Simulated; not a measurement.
## Ag₂O₃: from a trial structure to a relaxed crystal

These are results of an electronic-structure code, DFT PBE, scalar-relativistic, plane waves, PAW, not measurements. Cutoff 420 eV, Γ-centred k mesh, Gaussian smearing, no spin polarisation in the final step.

Ag₂O₃ was placed on the corundum structure type (R-3c, No. 167), with Ag in place of Al, at a guessed volume.

```
CELL_PARAMETERS angstrom
2.83174 1.63491 5.15420
-2.83174 1.63491 5.15420
0.00000 -3.26982 5.15420
ATOMIC_POSITIONS crystal
Ag 0.85218 0.85218 0.85218
Ag 0.64782 0.64782 0.64782
Ag 0.14782 0.14782 0.14782
Ag 0.35218 0.35218 0.35218
O 0.05625 0.44375 0.75000
O 0.75000 0.05625 0.44375
O 0.44375 0.75000 0.05625
O 0.94375 0.55625 0.25000
O 0.25000 0.94375 0.55625
O 0.55625 0.25000 0.94375
```

Steps on the 6×6×6 mesh (10 atoms). 6 of 7 steps are shown, and the free energy counts from the last. Trial steps that were taken back and renewals of the plane-wave basis can be among the rows.

```tsv
step	ΔF (meV/atom)	V (Å³/atom)	P (GPa)	largest force component (eV/Å)
1	68.4	14.32	-11.15	0.708
2	-2.3	12.86	0.01	0.112
3	-3.0	12.87	0.18	0.047
5	0.0	12.89	-0.40	0.003
6	-0.2	12.84	0.09	0.010
7	0.0	12.84	0.08	0.010
```

A final relaxation ran on a 12×12×12 mesh. The relaxed crystal, R-3c (No. 167):

Space group R-3c:H (No. 167). a = 5.470 Å, b = 5.470 Å, c = 14.874 Å, α = 90.00°, β = 90.00°, γ = 120.00°
```json
{"atom": "Ag", "site": "12c", "symmetry": "3.", "x": "0.0000", "y": "0.0000", "z": "0.3485"}
{"atom": "O", "site": "18e", "symmetry": ".2", "x": "0.3046", "y": "0.0000", "z": "0.2500"}
```

```
Volume per atom          : 12.85 Å³
Density                  : 6.82 g/cm³
Energy over the elements : 0.17 eV/atom
Gap on the 12×12×12 mesh : 0 eV (a metal)
```

Formation energies are uncorrected and refer to the elements' standard structures at the same level (O₂ as a molecule).

The final run used a 12×12×12 mesh on its 10-atom cell and 0.10 eV smearing. The k mesh leaves about 4 meV/atom of noise in metals.

A structure relaxed within its symmetry needn't be a true minimum.

Cost: 3 runs of about 8 core-minutes in all, on Intel Xeon Platinum 8259CL (Skylake/Cascade Lake) (shared hosts).